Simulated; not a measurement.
Correlation energies of `C#CCC(C)=O` by basis set

Cartesian coordinates in Å:
```
C -2.2835 -0.8013 -0.3078
C -1.3180 -0.5354 0.3535
C -0.1519 -0.1979 1.1445
C 0.9395 0.5974 0.4228
C 1.0869 0.3922 -1.0532
O 1.6544 1.3252 1.0596
H -3.1420 -1.0385 -0.8904
H -0.4286 0.3661 2.0380
H 0.3317 -1.1189 1.4961
H 1.9856 0.8923 -1.4077
H 0.2073 0.7932 -1.5641
H 1.1184 -0.6744 -1.2914
```

Charge 0, multiplicity 1. Geometry: relaxed with PBE0-D4/def2-TZVP. It is one conformer, not always the lowest. Frozen core, restricted reference, the Gaussian-basis code of the program. CBS rows extrapolate triple and quadruple zeta; past MP2 they add the triple-zeta difference.

```csv
basis,HF (Eh),MP2 corr.
def2-SVP,-267.42812,-0.83643
def2-TZVPP,-267.73582,-1.02437
def2-QZVPP,-267.74761,-1.09375
```

(1) Estimate the CCSD correlation energy and the (T) correction in each basis where they were run (hartree).

Results:

(1) 
```
     basis  CCSD corr.       (T)
  def2-SVP    -0.88100  -0.03214
def2-TZVPP    -1.05516  -0.04917
 CBS(def2)    -1.17594     as TZ
```

Wall times of runs on this molecule (12 atoms): PBE0-D4/def2-SVP single point, 0.6 s; PBE0-D4/def2-QZVPP single point, 4.4 s; MP2/def2-QZVPP single point, 16 s; PBE0-D4/def2-TZVP vibrational analysis, 97 s. They ran on 4 threads of Intel Xeon 6975P-C. The hosts were shared, so the times are rough. The program was a development build.
